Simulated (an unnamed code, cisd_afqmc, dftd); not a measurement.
Barrier from CH3S (SMILES [S]C, doublet) to the saddle point below; geometries are wB97X-D3(BJ)/def2-SVP stationary points, and the saddle point found need not be the lowest.
```xyz
5

C     -0.7154    -0.8620    -0.1584
S      0.3728     0.5115     0.1379
H      0.5206    -0.5000    -0.8855
H     -1.6037    -0.7250    -0.7834
H     -0.5889    -1.7872     0.4129
```
Charge 0, spin multiplicity 2.

Wanted: barrier height (electronic, no zero-point energy), in kcal/mol. UHF or UKS for unpaired electrons; spin-orbit terms are left out. Cores are frozen in correlated methods. Rows without X2C or -DK are non-relativistic. AFQMC/CISD: phaseless, guided by CISD from CCSD amplitudes; bars are statistical, one sigma. Outlying blocks are dropped, and bars are widened where a walk drifts. Over all cases where full CI ran beside it in this data, AFQMC minus full CI had a median of +0.1 mEh and passed +0.4 mEh in a tenth of the cases. CBS(X,Y): correlation extrapolated as X^-3, Hartree-Fock from the larger set (Q,5: extrapolated as (X+1)exp(-9√X)). A bracket is a step between two methods taken in the basis named. Functionals run without relativity, which enters their misses. '+ core + X2C': CCSD(T) terms for core correlation (cc-pwCVTZ, 1s frozen past Ne) and scalar relativity (cc-pVTZ-DK). The UHF reference of CH3S (saddle point or complex, doublet) is spin-contaminated (<S^2> up to 0.06 over the pure value in the sets run).

```json
[
 {"level": "PBE-D4/def2-TZVPD", "program": "unnamed code + dftd4", "barrier height (kcal/mol)": "35.8"},
 {"level": "PBE0-D4/def2-TZVPD", "program": "unnamed code + dftd4", "barrier height (kcal/mol)": "38.8"},
 {"level": "wB97M-V/def2-TZVPD", "program": "unnamed code", "barrier height (kcal/mol)": "40.3"},
 {"level": "CCSD/cc-pV(5+d)Z", "program": "unnamed code", "barrier height (kcal/mol)": "42.4"},
 {"level": "AFQMC/CISD/cc-pV(D+d)Z", "program": "cisd_afqmc", "barrier height (kcal/mol)": "41.8 ± 0.2"},
 {"level": "AFQMC/CISD/cc-pV(T+d)Z", "program": "cisd_afqmc", "barrier height (kcal/mol)": "41.4 ± 0.3"},
 {"level": "CCSD(T)/CBS(cc-pV(Q+d)Z,cc-pV(5+d)Z) + [AFQMC/CISD - CCSD(T)]/cc-pV(D+d)Z + core + X2C", "program": "unnamed code + cisd_afqmc", "barrier height (kcal/mol)": "39.6 ± 0.2"},
 {"level": "CCSD(T)/CBS(cc-pV(Q+d)Z,cc-pV(5+d)Z) + [AFQMC/CISD - CCSD(T)]/cc-pV(T+d)Z", "program": "unnamed code + cisd_afqmc", "barrier height (kcal/mol)": "40.4 ± 0.3"}
]
```

The unnamed code is a quantum-chemistry and plane-wave program.
